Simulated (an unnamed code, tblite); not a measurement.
Species of one formula, C2H8Si (singlet), each relaxed with PBE0-D4/def2-TZVP in the unnamed code.

The xTB rows come from tblite. HSE06 is defined as in plane-wave codes, on full-range PBE exchange. Correlated methods freeze 7 core orbitals.

Other spin states weren't relaxed.

A: SiEtH3 (C2H8Si)

```xyz
11

C     0.6855   -0.1342   -0.1396
C     0.1444    1.0178   -0.9807
Si   -0.5887   -0.8754    1.0209
H     1.0647   -0.9341   -0.7849
H     1.5396    0.1981    0.4606
H     0.9119    1.4282   -1.6419
H    -0.6911    0.6958   -1.6080
H    -0.2182    1.8356   -0.3522
H    -1.7514   -1.3960    0.2490
H    -1.0917    0.1594    1.9670
H    -0.0050   -1.9951    1.8098
```

B: SiMe2H2 (C2H8Si)

```xyz
11

C     0.322   -0.101    1.547
C    -0.872   -0.167   -1.311
Si    0.606    0.296   -0.260
H     1.194    0.168    2.148
H     0.133   -1.168    1.689
H    -0.538    0.450    1.938
H    -0.694    0.073   -2.362
H    -1.766    0.373   -0.989
H    -1.081   -1.238   -1.242
H     1.810   -0.439   -0.746
H     0.885    1.753   -0.410
```

Question: Estimate which lies lowest at each level, and how far above it the others are (kJ/mol).

Answer: 
| level | A | B |
| --- | --- | --- |
| GFN1-xTB | 4.0 | 0.0 |
| GFN2-xTB | 0.0 | 13.6 |
| HF/def2-TZVP | 48.6 | 0.0 |
| HF/def2-TZVPP | 49.4 | 0.0 |
| LDA (SPW92)/def2-TZVP | 50.4 | 0.0 |
| PBE-D4/def2-SVP | 43.9 | 0.0 |
| PBE-D4/def2-TZVP | 52.1 | 0.0 |
| r2SCAN-D4/def2-TZVP | 56.2 | 0.0 |
| PBE0-D4/def2-SVP | 45.3 | 0.0 |
| PBE0-D4/def2-TZVP | 52.5 | 0.0 |
| HSE06-D4/def2-TZVP | 52.5 | 0.0 |
| CAM-B3LYP-D4/def2-TZVP | 51.6 | 0.0 |
| MP2/def2-TZVP | 53.0 | 0.0 |
| MP2/def2-TZVPP | 53.9 | 0.0 |
| CCSD/def2-TZVPP | 51.4 | 0.0 |
| CCSD(T)/def2-TZVPP | 51.6 | 0.0 |
Point groups (tolerance 0.1 Å): A Cs, B C2v.

Cost (inputs of 11 atoms), on AMD EPYC 7R43, for example: MP2/def2-TZVP single point in the unnamed code (2 runs), 3.5 to 4 s each on 2 threads; PBE0-D4/def2-TZVP single point in the unnamed code (2 runs), 4.1 to 5.5 s each on 2 threads; CCSD(T)/def2-TZVPP single point in the unnamed code (2 runs), 1.9 to 2 min each on 2 threads. Each time covers all that its run computed. The hosts were shared with other jobs. The unnamed code was a development build.
